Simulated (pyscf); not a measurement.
Structures and frequencies: ωB97X-D3(BJ)/def2-SVP in PySCF.

Q: For H₃Ge–AsH₂ (SMILES [GeH3][AsH2]) + SiH₂ (SMILES [SiH2]) [singlet] → H₃Si–AsH–GeH₃ (SMILES [SiH3][AsH][GeH3]), an insertion (singlet surface; As–H broken, As–Si, H–Si formed), PBE/def2-TZVP gives ΔE‡ = -16.1 kcal/mol and ΔE = -64.7 kcal/mol (zero: the separated reactants). In which direction and how far do PBE0-D3(BJ)/def2-TZVP, M06-2X/def2-TZVP, ωB97M-D3(BJ)/def2-TZVP move these?

A: PBE0-D3(BJ): ΔE‡ = -14.7 kcal/mol, ΔE = -69.1 kcal/mol; M06-2X: ΔE‡ = -8.8 kcal/mol, ΔE = -64.6 kcal/mol; ωB97M-D3(BJ): ΔE‡ = -6.0 kcal/mol, ΔE = -62.6 kcal/mol. PBE's barrier lies under all of them, by 1.4 to 10.2 kcal/mol. Its reaction energy lies among theirs. On the reactant side the descent ends in an adduct with a H–Si contact, 12.6 kcal/mol under the separated species and 2.8 kcal/mol under the saddle at ωB97X-D3(BJ)/def2-TZVP. At all four levels the saddle geometry lies under the separated reactants, which points to a path from their complex (located at ωB97X-D3(BJ) alone). These values are single points on the ωB97X-D3(BJ)/def2-SVP saddle; they don't show whether PBE or the other three levels keep a barrier between the complex and the product. What is counted as formed (H–Si) is already present as a longer contact in the reactant adduct; forming that adduct is a step of its own. At ωB97X-D3(BJ)/def2-TZVP the barrier from the zero used here is -9.7 kcal/mol. One saddle was located; it need not be the lowest between these sides. Elements up to Kr have no core potential and no relativistic terms here.
